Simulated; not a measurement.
System: Cl2, charge 0, singlet. Cl2 (molecular chlorine, SMILES ClCl).
B3LYP-D3(BJ)/def2-TZVP minimum from the program:
```
Cl
Cl 1 2.0135
```
Charge 0, spin multiplicity 1.

Quantity: atomisation energy (electronic, to ground-state atoms), in kJ/mol. Open shells are spin-unrestricted; no spin-orbit coupling. CBS(X,Y): correlation extrapolated as X^-3, Hartree-Fock from the larger set (Q,5: extrapolated as (X+1)exp(-9√X)). A bracket is a step between two methods taken in the basis named. The functionals are non-relativistic, so their misses hold any scalar relativity. Double hybrids freeze cores in their MP2 part. 'core' is core correlation in cc-pwCVTZ (1s frozen past Ne), 'X2C' scalar relativity in cc-pVTZ-DK, both at CCSD(T).

CCSD(T)/CBS(cc-pV(Q+d)Z,cc-pV(5+d)Z) + [CCSDT(Q) - CCSD(T)]/cc-pV(Q+d)Z + [CCSDTQ - CCSDT(Q)]/cc-pV(D+d)Z + core + X2C gives 250.1 kJ/mol.

Problem. What does PBE/def2-TZVPD give here, and how do the other levels compare?

Solution. PBE gives 274.6 kJ/mol, 24.5 kJ/mol above it. Differences of the others: r2SCAN/def2-TZVPD -1.3; PBE0/def2-TZVPD -1.5; B2PLYP/def2-TZVPD -19.0; CCSD(T)/CBS(cc-pV(Q+d)Z,cc-pV(5+d)Z) + core + X2C -0.5 kJ/mol. Nearer than PBE: r2SCAN/def2-TZVPD, PBE0/def2-TZVPD, B2PLYP/def2-TZVPD, CCSD(T)/CBS(cc-pV(Q+d)Z,cc-pV(5+d)Z) + core + X2C.
